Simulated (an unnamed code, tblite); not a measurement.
Isomers of MgCl2⁺ (doublet), found by a short tight-binding search and relaxed with r2SCAN-D4/def2-TZVP in the unnamed code.

The xTB rows come from tblite.

Run but left out: HF/def2-TZVPP, MP2/def2-TZVPP, CCSD/def2-TZVPP, CCSD(T)/def2-TZVPP (flagged by the program: other roots).

Other spin states were run for one of them alone.

A:

```
atom    x (Å)    y (Å)    z (Å)
 Mg1   0.1707  -0.1595  -1.1089
 Cl2   0.4303   1.4201   0.4409
 Cl3  -0.6010  -1.2605   0.6679
```

B:

```csv
atom,x (Å),y (Å),z (Å)
Mg1,-0.3512,0.0942,1.6754
Cl2,-0.6462,0.4834,-1.0650
Cl3,0.9974,-0.5776,-0.6105
```

Estimate which lies lowest at each level, and how far above it the others are (kJ/mol).


| level | A | B |
| --- | --- | --- |
| GFN1-xTB | 53.7 | 0.0 |
| GFN2-xTB | 0.0 | 35.2 |
| PBE-D4/def2-TZVP | 0.0 | 145.8 |
| r2SCAN-D4/def2-TZVP | 0.0 | 170.2 |
| PBE0-D4/def2-TZVP | 0.0 | 144.1 |
| r2SCAN0-D4/def2-TZVP | 0.0 | 161.3 |
| CAM-B3LYP-D4/def2-TZVP | 0.0 | 147.9 |
Point groups (tolerance 0.1 Å): A C2v, B Cs. Lower isomers may exist.

Run times: 14 timed runs behind this (inputs of 3 atoms) took up to 2.3 s of wall time each (median 1.1 s), on 1 to 4 threads of Arm Neoverse V2. The hosts were shared, so the times are rough. The unnamed code was a development build.
